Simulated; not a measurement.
The same path of C₂H₄Cl₂ (8 atoms, charge 0, multiplicity 1) was run twice with different band settings. Lost on the way: Cl1–C2, C5–H8. Made: Cl1–H8.

Level of theory: RKS PBE0-D4/def2-SVP.

Relaxed end points:

```xyz
8
Properties=species:S:1:pos:R:3
Cl -1.766 -1.069 0.375
C -0.632 0.181 -0.200
Cl -0.637 0.261 -1.982
H -1.035 1.140 0.148
C 0.758 -0.080 0.318
H 1.438 0.714 -0.023
H 1.125 -1.047 -0.053
H 0.748 -0.100 1.417
```

```xyz
8
Properties=species:S:1:pos:R:3
Cl -1.546 -1.365 1.992
C -0.112 0.661 -0.697
Cl -0.707 0.126 -2.220
H -0.719 1.454 -0.251
C 0.980 0.165 -0.117
H 1.303 0.561 0.849
H 1.576 -0.622 -0.585
H -0.773 -0.981 1.030
```

Common settings: spring 5.0 eV/Å²; optimiser quadratic models (default); start path through a guess of the saddle point; force threshold 0.03 eV/Å; iteration limit 60; end points relaxed.

| run | movable images | climbing image |
| --- | --- | --- |
| 1 | 5 | yes |
| 2 | 3 | no |

(1) What does each run give, and how far can it be trusted?

## Answers

(1) Run 1: converged after 15 iterations, highest image 2.496 eV above the first end. Neighbouring images differ by up to 1.5 eV, so the band resolves the path poorly. A vibrational analysis at the climbing image gives one clearly imaginary mode, 1413i cm⁻¹: a first-order saddle point.
Run 2: converged after 6 iterations, highest image 1.301 eV above the first end. No image climbed, so the highest image needn't sit at the top of the path. A band with more images between the same ends climbed to 2.50 eV, so this one has probably stepped over the top. So few images can step over the top or miss a turn of the path.
The orbitals stay closed-shell, which can raise the energy where a bond breaks towards radicals; this wasn't checked here.

Wall times: PBE0-D4/def2-SVP relaxation (2 runs, 8 atoms), 11 to 20 s each; PBE0-D4/def2-SVP vibrational analysis, 54 s; PBE0-D4/def2-SVP path search (2 runs, 8 atoms), 37 s to 2.2 min each. They ran on 2 threads of Arm Neoverse V1. Launch command: `dft run input.yaml --threads 2 --pin off --max-ram 3072MiB --backend cpu --events-out ev --progress --plain --runs-dir out`. The times give a sense of scale, and aren't a controlled comparison. The hosts were shared, and the program was a development build.
